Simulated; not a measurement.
A structure relaxed at PBE0-D4/def2-TZVP, charge 0, multiplicity 1:

```json
{"atom": "N1", "x (Å)": "0.304", "y (Å)": "-1.172", "z (Å)": "-0.633"}
{"atom": "C2", "x (Å)": "-0.581", "y (Å)": "-0.325", "z (Å)": "-0.083"}
{"atom": "O3", "x (Å)": "-1.775", "y (Å)": "-0.523", "z (Å)": "-0.015"}
{"atom": "C4", "x (Å)": "-0.047", "y (Å)": "0.973", "z (Å)": "0.498"}
{"atom": "Cl5", "x (Å)": "1.710", "y (Å)": "1.237", "z (Å)": "0.373"}
{"atom": "H6", "x (Å)": "-0.037", "y (Å)": "-2.034", "z (Å)": "-1.021"}
{"atom": "H7", "x (Å)": "1.284", "y (Å)": "-0.954", "z (Å)": "-0.662"}
{"atom": "H8", "x (Å)": "-0.313", "y (Å)": "1.002", "z (Å)": "1.553"}
{"atom": "H9", "x (Å)": "-0.544", "y (Å)": "1.797", "z (Å)": "-0.011"}
```

Task: Give its formula and SMILES.

Result: C2H4ClNO, `NC(=O)CCl`.

Task: Point group (tolerance 0.08 Å, 0.16 Å for H)?

Result: Cs.

Task: Summarise the bond lengths by kind.

Result: 1 × C–N 1.343 Å; 2 × H–N 1.004 to 1.005 Å; 1 × C–O 1.212 Å; 1 × C–C 1.519 Å; 1 × C–Cl 1.781 Å; 2 × C–H 1.088 to 1.089 Å.

Computed with an electronic-structure code.

Wall-clock times of runs on this molecule (9 atoms): PBE0-D4/def2-TZVP relaxation, 42 s; PBE0-D4/def2-TZVP vibrational analysis, 3.4 min. They ran on 2 threads of Arm Neoverse V1. The hosts were shared with other jobs. The program was a development build.
